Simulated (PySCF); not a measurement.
**Checking a proposed structure**

A compound C$_{3}$H$_{4}$O$_{2}$ gives the data below (simulated from a calculation) and was assigned the structure `C=COC=O`.

¹³C{¹H} NMR (computed): δ 210.3 (C), 94.8 (CH2, 2C).

¹H NMR (400 MHz, computed): δ 5.54 (s, 4H).

Method: GFN2-xTB structure, spin–spin couplings from B3LYP/pcJ-1, shielding tensors at PBE0/pcSseg-1 (GIAO), in PySCF 2.14.0 with density-fitted response routines (single conformer, rapidly exchanging positions averaged, in vacuum, no relativistic terms).

References, each an isolated molecule treated in the same way: ¹H, ¹³C vs TMS.

(1) Compare with the shifts computed for the proposed structure, pairing carbons in order of shift.

(2) Which isomer fits?

## Answers

(1) Mapped SMILES: `[CH2:1]=[CH:2][O:3][CH:4]=[O:5]`; H(Xn) means a hydrogen on atom n.

| atom | computed for proposal | given list | difference |
| --- | --- | --- | --- |
| C4 | 161.6 | 210.3 | -48.7 |
| C2 | 147.9 | 94.8 | +53.1 |
| C1 | 104.3 | 94.8 | +9.5 |

The rms difference is 41.9 ppm and the largest +53.1 ppm at C2 (alkene carbon bearing oxygen). The proposal also would give 3 carbon signals, not 2. The carbon types in order of shift don't match either: CH, CH, CH2 for the proposal against C, CH2, CH2 in the data. The proposal doesn't fit.

(2) `InChI=1S/C3H4O2/c4-3-1-5-2-3/h1-2H2`.

Carbon types of the structure: 1 × C, 2 × CH2, which accounts for all hydrogens. δC 210.3: ketone carbonyl carbon; the double bond to the heteroatom, with no lone-pair donor beside it, deshields it most. δC 94.8: sp3 CH2 bonded to O, α to a carbonyl; pulled downfield by the heteroatom. δH 5.54: hydrogen on an sp3 CH2 bonded to O, α to a carbonyl; its carbon carries O, which withdraws density.

Other isomers checked: O=C1CCO1 (rms 43.2 ppm).

The data come from this structure; uniqueness wasn't tested.

Shifts are as computed. Against solution values, carbons near 30 ppm lie about +3 ppm off and those near 130 ppm about +5 ppm. Of 1211 compounds with measured shifts, 218 miss one by over three times the rms of a fit or turn the order of signals round; such compounds aren't used in these exercises.

Wall time of the runs with 9 atoms in the input: PBE0/pcSseg-1 NMR shielding (3 runs), 4.9 to 6.2 s each; B3LYP/pcJ-1 indirect spin-spin coupling, 30 s. They ran on one thread (processor not recorded). This isn't a like-for-like benchmark.
